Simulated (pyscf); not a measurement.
9 silicon, germanium or tin steps of one kind (four-centre exchange, closed-shell): barrier in eV, from the separated reactants or the lowest minimum found. Optimised with ωB97X-D3(BJ)/def2-SVP in PySCF. Functionals in def2-TZVP; the last column is ωB97M-D3(BJ)/def2-TZVP. Rows were drawn at random from the steps of this kind and element class whose saddle was verified and whose references are stable.

```csv
step,PBE,M06-2X,B3LYP-D3(BJ),ωB97M-D3(BJ)
`[SiH3][PH][SiH3]` + `[OH2]` -> `[OH][SiH3]` + `[SiH3][PH2]`,1.29,1.42,1.45,1.50
`[OH][GeH3]` + `[OH][GeH3]` → `[GeH3][O][GeH3]` + `[OH2]`,0.75,0.79,0.85,0.90
`[SiH3][SiH]=[PH]` + `[H][H]` -> `[SiH2]=[PH]` + `[SiH4]`,2.27,2.75,2.66,2.68
`[NH2][CH2][SnH3]` + `[H][H]` → `[CH3][SnH3]` + `[NH3]`,3.42,3.82,3.63,3.70
`[SiH3][CH2][SiH3]` + `[ClH]` → `[SiH3][Cl]` + `[CH3][SiH3]`,1.56,1.69,1.73,1.76
`[SiH3][GeH2][PH2]` + `[H][H]` → `[PH2][GeH3]` + `[SiH4]`,2.52,2.91,2.86,2.88
`[CH3][N]([CH3])[SiH2][N]([CH3])[CH3]` + `[OH2]` → `[CH3][NH][CH3]` + `[CH3][N]([CH3])[SiH2][OH]`,0.51,0.61,0.64,0.61
`[SiH3][CH2][SiH3]` + `[OH2]` -> `[OH][SiH3]` + `[CH3][SiH3]`,1.68,1.86,1.91,1.88
`[OH][SiH2][OH]` + `[SH][SH]` → `[OH][SiH]([OH])[S][SH]` + `[H][H]`,1.27,1.58,1.49,1.61
```

Differences from the last column (eV): PBE: mean -0.25, median -0.21, mean size 0.25, lower in 9 of 9; M06-2X: mean -0.01, median -0.02, mean size 0.06, lower in 5 of 9; B3LYP-D3(BJ): mean -0.03, median -0.02, mean size 0.04, lower in 7 of 9. PBE is closest for row 7 (0.10 eV apart) and farthest for row 3 (0.41 eV). PBE, r²SCAN and M06-2X carry no added dispersion term. The last column is a level with limits of its own. Each barrier is that of the saddle found. Elements up to Kr have no core potential and no relativistic terms here. Elements past Kr carry the def2 core potentials, without spin-orbit coupling.
